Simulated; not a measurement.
Work function of relaxed, unreconstructed slabs of hcp Ru (eV), each level at its own lattice constant:

```json
[
 {"face": "(0001)", "atoms in the slab": "6", "PBE": "4.99", "PBEsol": "5.14"},
 {"face": "(10-10)", "atoms in the slab": "12", "PBE": "4.78", "PBEsol": "4.91"},
 {"face": "(11-20)", "atoms in the slab": "20", "PBE": "4.44", "PBEsol": "?"}
]
```

Q: Estimate the withheld value from the difference of PBEsol and PBE on the other faces.

A: Differences: (0001) 0.15, (10-10) 0.13; mean 0.14. For the (11-20) face: 4.44 + (0.14) = 4.58 eV. The run gives 4.54 eV.

The lowest value belongs to the (11-20) face at every level.

The program's density-functional and Hartree–Fock values are scalar-relativistic unless marked +SOC, with PAW data made under PBE.

The program is an electronic-structure code.
